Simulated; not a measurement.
in.yaml

```yaml
crystal:
  periodic: [false, false, false]
  atoms:
    - {symbol: Al, position_ang: [0.067224, -0.001144, 0.668950]}
    - {symbol: F, position_ang: [-0.097650, 0.007230, -0.988014]}
    - {symbol: H, position_ang: [-0.021029, -1.925998, 0.348748]}
    - {symbol: H, position_ang: [0.062079, 1.820341, 0.366964]}
basis:
  gaussian: {orbitals: cc-pVDZ}
magnetization: {spin_polarized: false, initial_magnetization: 2}
correlation: {method: ccsd_t, electrons: all}
accuracy: high
```

```sh
$ dft run in.yaml --threads 1 --pin off --events-out ev --progress --plain --max-ram 2393MiB
```

The program prints:

```
868 factors; integrals over basis functions are off by at most 3.4e-9 eV
mean field evaluation 1: about -9314.8334 eV, gradient 2.8e1 eV
mean field evaluation 2: about -9314.8717 eV, gradient 2.8e1 eV
mean field evaluation 4: about -9316.8088 eV, gradient 2.5e0 eV
mean field evaluation 8: about -9316.9427 eV, gradient 4.3e-1 eV
mean field evaluation 16: about -9316.9457 eV, gradient 1.4e-2 eV
mean field evaluation 32: about -9316.9602 eV, gradient 3.3e-1 eV
mean field evaluation 64: about -9316.9458 eV, gradient 7.3e-3 eV
mean field evaluation 96: about -9316.9460 eV, gradient 2.0e-2 eV
mean field evaluation 128: about -9316.9459 eV, gradient 1.7e-2 eV
mean field evaluation 160: about -9316.8923 eV, gradient 7.2e-1 eV
...
mean field -9316.96501085 eV, -342.3921488829 hartree, gradient 2.3e-8 eV, S^2 2.000000; 6 other end points of the search recorded, 0 dependent functions left out
...
determinant -9316.96501085 eV, -342.3921488829 hartree, with singles and doubles -9324.54296912 eV, -342.6706337128 hartree
determinant -9314.52834267 eV, -342.3026029789 hartree, with singles and doubles -9322.35226816 eV, -342.5901269374 hartree
determinant -9314.27123516 eV, -342.2931544525 hartree, with singles and doubles -9322.24536217 eV, -342.5861982147 hartree
reference -9316.96501085 eV, -342.3921488829 hartree; 13, 11 occupied and 29, 31 virtual orbitals, 868 factors
second order -6.91493522 eV of doubles, -0.08871396 eV of singles
...
cycle  18  -7.61156271 eV  change   -6.5e-8 eV  update   8.5e-8
cycle  19  -7.61156269 eV  change    2.4e-8 eV  update   5.8e-8
cycle  20  -7.61156241 eV  change    2.8e-7 eV  update   9.4e-8
cycle  21  -7.61156236 eV  change    5.1e-8 eV  update   4.6e-8
cycle  22  -7.61156231 eV  change    4.7e-8 eV  update   2.5e-8
cycle  23  -7.61156230 eV  change    2.0e-8 eV  update   1.4e-8
cycle  24  -7.61156229 eV  change    7.4e-9 eV  update   6.6e-9
cycle  25  -7.61156228 eV  change    3.2e-9 eV  update   3.4e-9
cycle  26  -7.61156228 eV  change    2.1e-9 eV  update   1.6e-9
cycle  27  -7.61156228 eV  change   3.3e-10 eV  update  6.5e-10
perturbative correction -0.18154733 eV, -0.0066717414 hartree
Total energy: -9324.75812046 eV, -342.6785403789 hartree
```

The T1 diagnostic is 0.052.

Ran on 1 thread of Arm Neoverse V2, shared host: 15 s wall, 0.21 GiB peak host memory.
